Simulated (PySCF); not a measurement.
CHCl3, triplet, at the geometry of the source list (a higher spin typed on purpose: for a closed-shell molecule this is an excited state). Base run: PySCF with WB97X/STO-3G.

Here is a job for PySCF.
```python
from pyscf import gto, scf, dft

mol = gto.Mole()
mol.atom = '''
    Cl   -0.800000    1.481100   -0.435100
    C     0.002900    0.001100    0.115800
    Cl   -0.902500   -1.429700   -0.405600
    Cl    1.668900   -0.063700   -0.483400
    H     0.030600    0.011200    1.208400
'''
mol.basis = 'sto-3g'
mol.charge = 0
mol.spin = 2
mol.verbose = 5
mol.build()

mf = dft.UKS(mol)
mf.xc = 'wb97x'
mf.kernel()
```

The base run was repeated with changes; each row names its change, and settings that it needs were set with it.

| change | ΔE vs base (mEh) | grid points | electrons on the grid |
|---|---|---|---|
| base | 0.000 | 80568 | 58.00000 |
| grids.level = 5 | -0.076 | 195664 | 58.00000 |
| grids.level = 1 | -2.169 | 26600 | 58.00000 |
| grids.prune = off | -0.001 | 141912 | 58.00000 |
| grids.level = 0 | -44.705 | 6584 | 58.01167 |
| grids.prune = dft.gen_grid.sg1_prune | -0.094 | 30096 | 57.99986 |
| grids.becke_scheme = stratmann | 0.002 | 80568 | 58.00000 |
| grids.level = 2 | 0.049 | 51824 | 58.00000 |
| grids.atom_grid = (50, 194) | -2.137 | 32136 | 57.99999 |
| grids.radi_method = mura_knowles | -0.051 | 75384 | 58.00000 |
| small_rho_cutoff = 0 | 0.000 | 80568 | 58.00000 |

Open shells are given as the SCF converged; they aren't shown to be the lowest states, and a large step between rows can be another state.
